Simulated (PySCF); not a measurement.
# B3LYP/STO-6G run of SiF2 (SMILES F[Si]F)

What is the vertical ionisation energy of SiF2 at B3LYP/STO-6G? 

The calculation is run with PySCF 2.14.0.

8 further runs of the same task are left out: 8 set aside as unsound or not needed.

## Step 1: The structure to begin with

SiF2 has 3 atoms, charge 0, and is taken as a singlet. As SMILES, `F[Si]F`. The shape is that of a PBE0-D4/def2-TZVP optimisation.

Bond lengths: F1–Si2 1.602 Å, Si2–F3 1.602 Å. Angles: F1–Si2–F3 100.6°.

## Step 2: A single-point energy at B3LYP/STO-6G

Contents of job.py:

```python
from pyscf import gto, dft

molecule = gto.M(
    atom='''
F      0.314261     2.356111     0.433503
Si    -1.124198    -0.087683    -0.623799
F      0.809937    -2.268427     0.190295
''',
    max_memory=1860,
    unit='bohr',
    basis='sto-6g',
    verbose=3,
)

myscf = dft.RKS(molecule, xc='b3lyp')
myscf.conv_tol = 1e-10
myscf.grids.level = 5
myscf.kernel()
if not myscf.converged:
    myscf = myscf.newton().run(myscf.mo_coeff, myscf.mo_occ)

e_tot = myscf.e_tot
print('E = %.10f Eh' % e_tot)
```

Started as:

```sh
$ OMP_NUM_THREADS=1 python job.py
```

The program printed:

```text
converged SCF energy = -487.076539389896
E = -487.0765393899 Eh
```

It took 2 s on 1 thread of Intel Xeon 6975P-C (Granite Rapids), shared host; peak memory 0.19 GiB.

## Step 3: The doublet cation, same level

Contents of calc.py:

```python
from pyscf import gto, dft

system = gto.Mole()
system.atom = [
    ('F', (0.166300, 1.246800, 0.229400)),
    ('Si', (-0.594900, -0.046400, -0.330100)),
    ('F', (0.428600, -1.200400, 0.100700)),
]
system.verbose = 3
system.max_memory = 1860
system.charge = 1
system.basis = 'sto-6g'
system.spin = 1
system.build()

ks = dft.UKS(system)
ks.xc = 'b3lyp'
ks.conv_tol = 1e-10
ks.grids.level = 5
ks.kernel()
if not ks.converged:
    ks = ks.newton().run(ks.mo_coeff, ks.mo_occ)

e_tot = ks.e_tot
print('Final energy', e_tot)
```

Started as:

```sh
$ OMP_NUM_THREADS=1 python calc.py
```

The program printed:

```text
WARN: HOMO -0.267940788671345 >= LUMO -0.267940788671344

converged SCF energy = -486.81386012751  <S^2> = 0.75453326  2S+1 = 2.0045281
Final energy -486.81386012751017
```

Wall time 3.6 s (1 thread of Intel Xeon 6975P-C (Granite Rapids), shared host); peak memory 0.2 GiB.

## Step 4: What came out

At B3LYP/STO-6G:

| quantity | value |
| --- | --- |
| singlet SiF2: total energy | -487.07654 Eh |
| singlet SiF2: dipole moment | 0.27 D |
| singlet SiF2: HOMO energy | -3.16 eV |
| singlet SiF2: LUMO energy | 2.75 eV |
| singlet SiF2: HOMO–LUMO gap | 5.91 eV |
| doublet cation: total energy | -486.81386 Eh |
| doublet cation: HOMO energy (highest over α and β) | -14.33 eV |
| doublet cation: LUMO energy (lowest over α and β) | -11.09 eV |
| doublet cation: ⟨S²⟩ | 0.755 |
| vertical ionisation energy (to the doublet cation) | 7.148 eV |

**Reading.** Removing an electron at fixed nuclei costs 7.15 eV (165 kcal/mol). The negative HOMO energy of the first species, 3.16 eV, lies 3.99 eV below that difference. In a minimal basis such a difference can be off by several eV, whatever the method. Mulliken charges (singlet SiF2) run from -0.26 on F1 to +0.51 on Si2; they depend strongly on the basis.
